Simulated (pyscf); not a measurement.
Single points on ωB97X-D3(BJ)/def2-SVP structures (PySCF, gas phase). MP2 and CC: frozen core, UHF for open shells. ΔMP2 is the change of the MP2 total energy from the triple- to the quadruple-zeta basis.

Q: For HO–SiH₂–F + HCl → H₂O + F–SiH₂–Cl, a four-centre exchange (singlet surface; O–Si, Cl–H broken, H–O, Cl–Si formed), PBE/def2-TZVP gives ΔE‡ = 10.8 kcal/mol and ΔE = +1.2 kcal/mol (zero: the separated reactants). In which direction and how far do M06-2X/def2-TZVP, ωB97M-D3(BJ)/def2-TZVP, CCSD(T)/def2-TZVPP + ΔMP2(QZVPP) move these?

A: M06-2X: ΔE‡ = 13.5 kcal/mol, ΔE = +3.0 kcal/mol; ωB97M-D3(BJ): ΔE‡ = 14.4 kcal/mol, ΔE = +2.4 kcal/mol; CCSD(T): ΔE‡ = 17.1 kcal/mol, ΔE = +1.9 kcal/mol. PBE's barrier lies under all of them, by 2.7 to 6.3 kcal/mol. Its reaction energy lies under all of them, by 0.7 to 1.8 kcal/mol. On the reactant side the descent ends in a complex, 4.2 kcal/mol under the separated species and 17.6 kcal/mol under the saddle at ωB97X-D3(BJ)/def2-TZVP. On the product side the descent ends in an adduct with a O–Si contact, 9.1 kcal/mol over the separated species and 3.7 kcal/mol under the saddle at ωB97X-D3(BJ)/def2-TZVP. What is counted as broken (O–Si) persists as a longer contact in the product adduct; parting that adduct is a step of its own. At ωB97X-D3(BJ)/def2-TZVP the barrier from the zero used here is 13.4 kcal/mol. One saddle was located; it need not be the lowest between these sides. The CCSD(T) − MP2 part came from the unnamed code, without density fitting, on the same reference.
